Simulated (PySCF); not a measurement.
**Structure from NMR data**

Molecular formula: C3H7F. Simulated spectra:

1H NMR (500 MHz, computed): δ 4.32 (m, 2H), 1.76 (m, 2H), 0.84 (t, 3H).

13C{1H} NMR (computed): δ 90.5, 28.3, 10.3.

[PySCF: structure optimised with PBE0-D3(BJ)/def2-TZVP; shielding tensors at B97-2/pcSseg-2 (GIAO); non-relativistic; rapidly exchanging positions averaged; no solvent; one computed conformer]

Referencing at the same level of theory: TMS for 1H (σ = 31.64 ppm), 13C (σ = 185.38 ppm).

**Question.** Deduce the structure.

**Answer.** 
The formula gives 0 degrees of unsaturation. 3 carbon signals for 3 carbons: no two carbons are equivalent. Carbon types of the structure: 2 × CH2, 1 × CH3, which accounts for all hydrogens. δC 90.5: sp3 CH2 bonded to F; pulled downfield by the heteroatom. δC 28.3: sp3 CH2; a saturated carbon with 2 carbon neighbours and no heteroatom attached. δC 10.3: methyl carbon; saturated and bonded to C and H only. δH 4.32: hydrogen on an sp3 CH2 bonded to F; its carbon carries F, hence the downfield position. δH 1.76: hydrogen on an sp3 CH2. δH 0.84: hydrogen on a methyl carbon; far from electronegative atoms and π systems.

Structure: 1-Fluoropropane (CCCF).

Splittings by 19F in the carbon and heteronuclear signals aren't shown, as no couplings were computed. Shifts are as computed. Against solution values, carbons near 30 ppm lie about +3 ppm off and those near 130 ppm about +7 ppm. Of 1211 compounds with measured shifts, 218 miss one by over three times the rms of a fit or turn the order of signals round; such compounds aren't used in these exercises. Multiplicities follow the n + 1 count of equivalent neighbours, as no J values were calculated; m marks all less simple cases, F and P coupling included.

The B97-2/pcSseg-2 NMR shielding run behind this (11 atoms in its input) took 12 s on one thread of Intel Xeon 6975P-C, with a peak memory of 1.1 GiB. The host was shared, so the time is rough.
